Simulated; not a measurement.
Input file:

```yaml
crystal:
  periodic: [false, false, false]
  atoms:
    - {symbol: Be, position_ang: [0.000000, 0.000000, 0.879505]}
    - {symbol: Be, position_ang: [0.000000, 0.000000, -3.107495]}
    - {symbol: H, position_ang: [0.000000, 0.000000, 2.227991]}
basis:
  gaussian: {orbitals: cc-pVDZ}
magnetization: {spin_polarized: false, initial_magnetization: 1}
correlation: {method: ccsd_t, electrons: outside_noble_gas}
```

```sh
$ dft run in.yaml --threads 1 --pin off --events-out ev --progress --plain --max-ram 2393MiB
```

Output:

```
304 factors; integrals over basis functions are off by at most 8.8e-4 eV
mean field evaluation 1: about -807.8855 eV, gradient 5.3e0 eV
mean field evaluation 2: about -807.9105 eV, gradient 5.4e0 eV
mean field evaluation 4: about -808.7289 eV, gradient 5.3e-1 eV
mean field evaluation 8: about -808.7321 eV, gradient 1.9e-2 eV
mean field evaluation 16: about -808.6707 eV, gradient 5.3e-1 eV
mean field evaluation 32: about -806.2715 eV, gradient 8.0e0 eV
mean field evaluation 64: about -795.1705 eV, gradient 2.4e0 eV
mean field evaluation 96: about -805.2174 eV, gradient 1.2e0 eV
mean field evaluation 128: about -804.9318 eV, gradient 1.0e-2 eV
mean field -808.73208346 eV, -29.7203558887 hartree, gradient 2.3e-6 eV, S^2 0.750000; 3 other end points of the search recorded, 0 dependent functions left out
mean field evaluation 160: about -808.7706 eV, gradient 2.3e-1 eV
mean field evaluation 192: about -808.7983 eV, gradient 9.6e-2 eV
determinant -808.73208346 eV, -29.7203558887 hartree, with singles and doubles -811.04569050 eV, -29.8053793794 hartree
determinant -806.04155011 eV, -29.6214806120 hartree, with singles and doubles -808.56006784 eV, -29.7140344312 hartree
2 core orbitals not correlated: weight in the atoms' cores, before any rotation towards them, 1.000 or more for the frozen orbitals, at most 0.000 for the correlated occupied ones
reference -808.73208346 eV, -29.7203558887 hartree; 3, 2 occupied and 28, 29 virtual orbitals, 304 factors
second order -1.47768159 eV of doubles, -0.00660213 eV of singles
cycle   1  -2.28270347 eV  change   -6.1e-2 eV  update   2.0e-2
cycle   2  -2.28587682 eV  change   -3.2e-3 eV  update   7.1e-3
cycle   3  -2.29183294 eV  change   -6.0e-3 eV  update   2.9e-3
cycle   4  -2.29373658 eV  change   -1.9e-3 eV  update   1.2e-3
cycle   5  -2.29430500 eV  change   -5.7e-4 eV  update   6.5e-4
cycle   6  -2.29453082 eV  change   -2.3e-4 eV  update   3.8e-4
cycle   7  -2.29458139 eV  change   -5.1e-5 eV  update   2.3e-4
cycle   8  -2.29455059 eV  change    3.1e-5 eV  update   1.5e-4
cycle   9  -2.29451057 eV  change    4.0e-5 eV  update   7.7e-5
cycle  10  -2.29450601 eV  change    4.6e-6 eV  update   3.1e-5
cycle  11  -2.29451924 eV  change   -1.3e-5 eV  update   1.4e-5
cycle  12  -2.29452365 eV  change   -4.4e-6 eV  update   4.2e-6
perturbative correction -0.01671337 eV, -0.0006142048 hartree
Total energy: -811.04332047 eV, -29.8052922824 hartree
```

For the same geometry and basis full CI lies 8.7 meV lower.

Ran on 1 thread of Intel Xeon, shared host: 3.8 s wall, 0.1 GiB peak host memory.
